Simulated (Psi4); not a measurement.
# [CF3]− (SMILES F[C-](F)F), step by step

We compute a structure relaxation (singlet [CF3]−, B3LYP/def2-SVPD), then the energy (doublet CF3, UB3LYP/def2-SVPD), then a geometry optimisation (doublet CF3, UB3LYP/def2-SVPD) of CF3. 

The results are computed with Psi4 1.11.

## (1) The molecule

The species is [CF3]− (4 atoms), meant as a singlet with charge -1. SMILES: `F[C-](F)F`. The coordinates come from a PBE0-D4/def2-TZVPD relaxation. The run starts from this shape.

Bond lengths: F1–C2 1.420 Å, C2–F3 1.420 Å, C2–F4 1.420 Å. Angles: F1–C2–F3 100.0°, F1–C2–F4 100.0°, F3–C2–F4 100.0°.

## (2) A geometry optimisation at B3LYP/def2-SVPD (density fitting) (run 1)

File cf3.dat:

```
memory 1600 mb

molecule {
  -1 1
  F     -2.30943430     0.07332137     0.62720010
  C     -0.12604473    -0.18991748    -0.90990313
  F      1.26649445    -1.95473270     0.55501256
  F      1.16917355     2.07132881    -0.27249851
  units bohr
  symmetry c1
}

set basis def2-SVPD

e, wfn = optimize('b3lyp', return_wfn=True)
```

Command:

```
$ psi4 -i cf3.dat -o cf3.out -n 1
```

cf3.out:

```text
[...]
  Running in c1 symmetry.
[...]
  Nuclear repulsion =  119.483227601080898
[...]
  Multiplicity = 1
[...]
  Nalpha       = 17
  Nbeta        = 17
[...]
    Number of basis functions: 89
[...]
   @DF-RKS iter   1:  -337.26972060656612   -4.57167e-01   6.37688e-03 DIIS/ADIIS
[...]
   @DF-RKS iter   7:  -337.39186356987904   -7.95808e-13   9.37133e-10 DIIS
[...]
  @DF-RKS Final Energy:  -337.39186356987904
   => Energetics <=
    Nuclear Repulsion Energy =            118.4541054053007514
    One-Electron Energy =                -712.9210338585089630
    Two-Electron Energy =                 286.8983373223009607
    DFT Exchange-Correlation Energy =     -29.8232724389717951
    Empirical Dispersion Energy =           0.0000000000000000
    VV10 Nonlocal Energy =                  0.0000000000000000
    Total Energy =                       -337.3918635698790354
[...]
  -Total Gradient:
     Atom            X                  Y                   Z
    ------   -----------------  -----------------  -----------------
       1       -0.000035592270    -0.000042254403    -0.000102191609
       2       -0.000028627646    -0.000000504053     0.000026602968
       3       -0.000041347607    -0.000003741818    -0.000037446650
       4        0.000094553160    -0.000007734066     0.000122892296
[...]
    Final optimized geometry and variables:
    Molecular point group: c1
    Full point group: C1
    Geometry (in Bohr), charge = -1, multiplicity = 1:
    F           -2.341381165956     0.054775476111     0.540193060280
    C           -0.140846085012    -0.212002430894    -1.014638310972
    F            1.264265944232    -1.989836839617     0.467398148400
    F            1.166078120640     2.068968889783    -0.366713150278
    Psi4 run time: 0:00:25.40
[...]
```

On the terminal:

```text
Optimizer: Optimization complete!
```

Wall time 27 s (1 thread of Intel Xeon Platinum 8488C (Sapphire Rapids), shared host); peak memory 0.47 GiB.

Steps, from the record of the run:

```csv
step,energy from the first frame kept (eV),largest force (eV/Å)
0,0.0000,0.4011
1,-0.0064,0.2351
2,-0.0072,0.0637
3,-0.0071,0.0156
4,-0.0068,0.0165
5,-0.0068,0.0080
```

After the run. Bond lengths: F1–C2 1.433 Å, C2–F3 1.433 Å, C2–F4 1.433 Å. Angles: F1–C2–F3 99.9°, F1–C2–F4 99.9°, F3–C2–F4 99.9°.

## (3) Doublet neutral CF3: the energy at UB3LYP/def2-SVPD (density fitting) (run 2)

File job.inp:

```
memory 1.6 GB

molecule {
  0 2
  F     -2.32854321     0.07403947     0.63243464
  C     -0.12800816    -0.19273884    -0.92239611
  F      1.27710337    -1.97057239     0.55964050
  F      1.17891509     2.08823241    -0.27447138
  units bohr
  symmetry c1
}

set {
  basis def2-SVPD
  reference uks
}

energy('b3lyp')
```

Command:

```
$ psi4 -i job.inp -o job.out -n 1
```

job.out:

```text
[...]
  Running in c1 symmetry.
[...]
  Nuclear repulsion =  118.454130178050605
[...]
  Multiplicity = 2
[...]
  Nalpha       = 17
  Nbeta        = 16
[...]
    Number of basis functions: 89
[...]
   @DF-UKS iter   1:  -337.18103749461062   -4.12119e-01   6.08283e-03 ADIIS/DIIS
[...]
   @DF-UKS iter   9:  -337.28006119862101   -1.10111e-08   5.22469e-07 DIIS
[...]
   @S^2 Observed:                7.524742734E-01
[...]
  @DF-UKS Final Energy:  -337.28006119862101
   => Energetics <=
    Nuclear Repulsion Energy =            118.4541301780506046
    One-Electron Energy =                -703.2944317872627380
    Two-Electron Energy =                 277.0943916327289571
    DFT Exchange-Correlation Energy =     -29.5341512221378579
    Empirical Dispersion Energy =           0.0000000000000000
    VV10 Nonlocal Energy =                  0.0000000000000000
    Total Energy =                       -337.2800611986210129
[...]
 Multipole Moments:
 ------------------------------------------------------------------------------------
     Multipole            Electronic (a.u.)      Nuclear  (a.u.)        Total (a.u.)
 ------------------------------------------------------------------------------------
 L = 1.  Multiply by 2.5417464519 to convert [e a0] to [Debye]
 Dipole X            :         -0.0237854           -0.0444103           -0.0681957
 Dipole Y            :         -0.0356578           -0.0668470           -0.1025048
 Dipole Z            :         -0.1709498           -0.3199273           -0.4908771
 Magnitude           :                                                    0.5060812
[...]
```

Wall time 7.5 s (1 thread of Intel Xeon Platinum 8488C (Sapphire Rapids), shared host); peak memory 0.43 GiB.

## (4) Doublet neutral CF3: a structure relaxation at UB3LYP/def2-SVPD (density fitting) (run 3)

File job.in:

```
memory 1600 MB

molecule m {
  0 2
  F
  C 1 1.432793
  F 2 1.432836 1 99.91201
  F 2 1.43276 1 99.89696 3 -101.9699
  symmetry c1
}

set {
  basis def2-SVPD
  reference uks
  geom_maxiter 50
}

result, w = opt('b3lyp', return_wfn=True)
```

Command:

```
$ psi4 -n 1 job.in job.out
```

job.out:

```text
[...]
  Running in c1 symmetry.
[...]
  Nuclear repulsion =  118.454123190815608
[...]
  Multiplicity = 2
[...]
  Nalpha       = 17
  Nbeta        = 16
[...]
    Number of basis functions: 89
[...]
   @DF-UKS iter   1:  -337.18103743733951   -4.12119e-01   6.08283e-03 DIIS/ADIIS
[...]
   @DF-UKS iter   8:  -337.32805682483411   -1.19371e-12   3.40887e-09 DIIS
[...]
   @S^2 Observed:                7.516248309E-01
[...]
  @DF-UKS Final Energy:  -337.32805682483411
   => Energetics <=
    Nuclear Repulsion Energy =            123.8185395144368641
    One-Electron Energy =                -713.4822542760015267
    Two-Electron Energy =                 281.9968242077329705
    DFT Exchange-Correlation Energy =     -29.6611662710024433
    Empirical Dispersion Energy =           0.0000000000000000
    VV10 Nonlocal Energy =                  0.0000000000000000
    Total Energy =                       -337.3280568248341069
[...]
  -Total Gradient:
     Atom            X                  Y                   Z
    ------   -----------------  -----------------  -----------------
       1        0.000079035002     0.000015571928     0.000126049140
       2       -0.000098387996    -0.000030933391    -0.000097313063
       3       -0.000205239714     0.000048317868    -0.000005883750
       4        0.000206642126    -0.000090751741     0.000156558600
[...]
    Final optimized geometry and variables:
    Molecular point group: c1
    Full point group: C1
    Geometry (in Angstrom), charge = 0, multiplicity = 2:
    F
    C             1    1.320611
    F             2    1.320610      1  111.507712
    F             2    1.320560      1  111.501429      3 -125.309938
    Psi4 run time: 0:00:43.07
[...]
```

Standard output:

```text
Optimizer: Optimization complete!
```

Wall time 44 s (1 thread of Intel Xeon Platinum 8488C (Sapphire Rapids), shared host); peak memory 0.48 GiB.

Steps, from the record of the run:

```csv
step,energy from the first frame kept (eV),largest force (eV/Å)
0,0.0000,8.9894
1,-0.9278,5.0753
2,-1.2683,0.9834
3,-1.3027,0.4269
4,-1.3056,0.1279
5,-1.3059,0.0575
6,-1.3060,0.0141
```

After the run. Bond lengths: F1–C2 1.321 Å, C2–F3 1.321 Å, C2–F4 1.321 Å. Angles: F1–C2–F3 111.5°, F1–C2–F4 111.5°, F3–C2–F4 111.5°.

## (5) Summary of results

| quantity | value |
| --- | --- |
| run 1, B3LYP/def2-SVPD: total energy at the end | -337.39186 Eh |
| run 1, B3LYP/def2-SVPD: HOMO energy | -0.16 eV |
| run 1, B3LYP/def2-SVPD: LUMO energy | 5.89 eV |
| run 1, B3LYP/def2-SVPD: HOMO–LUMO gap (to an unbound level, set by the basis) | 6.05 eV |
| doublet neutral CF3, run 2: total energy | -337.28006 Eh |
| doublet neutral CF3, run 2: dipole moment | 1.29 D |
| doublet neutral CF3, run 2: HOMO energy (highest over α and β) | -10.41 eV |
| doublet neutral CF3, run 2: LUMO energy (lowest over α and β) | -5.97 eV |
| doublet neutral CF3, run 2: ⟨S²⟩ | 0.752 |
| doublet neutral CF3, run 3: total energy at the end | -337.32806 Eh |
| doublet neutral CF3, run 3: dipole moment | 0.33 D |
| doublet neutral CF3, run 3: HOMO energy (highest over α and β) | -7.85 eV |
| doublet neutral CF3, run 3: LUMO energy (lowest over α and β) | -3.18 eV |
| doublet neutral CF3, run 3: ⟨S²⟩ | 0.752 |
| adiabatic ionisation energy (to the doublet neutral, no zero-point term) | 1.736 eV |

The adiabatic ionisation energy (to the doublet neutral, no zero-point term) is 1.74 eV (168 kJ/mol). The optimisation (run 1, B3LYP/def2-SVPD) took 6 steps and changed the energy by -0.007 eV. The optimisation (doublet neutral CF3, run 3) took 7 steps and changed the energy by -1.306 eV.
